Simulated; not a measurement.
# AlO (doublet): inputs that go wrong at distance Al1–O2 = 1.277 Å

2 inputs are run for AlO (doublet) as typed; the log has to tell whether the result can be used and what must change.

The runs use an electronic-structure code, Gaussian basis; the settings change from run to run.

33 further runs of the same task are left out: 13 for a known fault of the program, 15 that didn't finish, 5 set aside as unsound or not needed.

## (1) The geometry

The geometry derives from a PBE0/def2-TZVP stationary point (not a proven minimum). One bond is set to the value named and the two fragments are kept rigid.

2 atoms, charge 0, spin multiplicity 2.

Atoms are counted from 1 here; the program's logs count them from 0.

Bond lengths: Al1–O2 1.277 Å.

## (2) Try 1

File in.yaml:

```yaml
crystal:
  periodic: [false, false, false]
  atoms:
    - {symbol: Al, position_ang: [0.000000, 0.000000, 0.000000]}
    - {symbol: O, position_ang: [0.000000, 0.000000, 1.277000]}
basis:
  gaussian: {orbitals: def2-SVP}
magnetization: {spin_polarized: false, initial_magnetization: 1}
correlation: {active_space: {window: {electrons: 3, orbitals: 3}, states: [{multiplicity: 2, weights: [1, 1]}], root: 2}}
```

Started as:

```bash
dft run in.yaml --threads 1 --pin off --events-out ev --progress --plain --max-ram 2393MiB
```

The log of the run:

```text
Error: the active space averages no state 2, counted from zero
```

Wall time 0.03 s (1 thread of Arm Neoverse V1, shared host).

What is wrong: The run was refused. The root asked for lies beyond the states averaged. Cure: average more states or name a lower root.

## (3) Try 2

File in.yaml:

```yaml
crystal:
  periodic: [false, false, false]
  atoms:
    - {symbol: Al, position_ang: [0.000000, 0.000000, 0.000000]}
    - {symbol: O, position_ang: [0.000000, 0.000000, 1.277000]}
basis:
  gaussian: {orbitals: aug-cc-pVDZ}
correlation: {method: fic_mrcisd_q, electrons: valence, active_space: {window: {electrons: 3, orbitals: 3}}}
accuracy: high
scf: {lower_state_search: off}
magnetization: {spin_polarized: true, initial_magnetization: 1}
```

Same command.

The log of the run:

```text
Error: invalid value for `correlation.active_space`: it starts from restricted Hartree–Fock orbitals; set hamiltonian.xc: hf without magnetization.spin_polarized
```

Run time: 0.03 s. Hardware: 1 thread of Arm Neoverse V1, shared host.

**Diagnosis.** The run was refused. An active space is asked on unrestricted orbitals. Cure: drop spin_polarized: true.

## (4) Summary

```tsv
try	level	ended	cause	time
1	CASSCF(3,3)/def2-SVP	refused	the root asked for lies beyond the states averaged	0.03 s
2	MRCISD+Q(3,3)/aug-cc-pVDZ	refused	an active space is asked on unrestricted orbitals	0.03 s
```

2 refused.
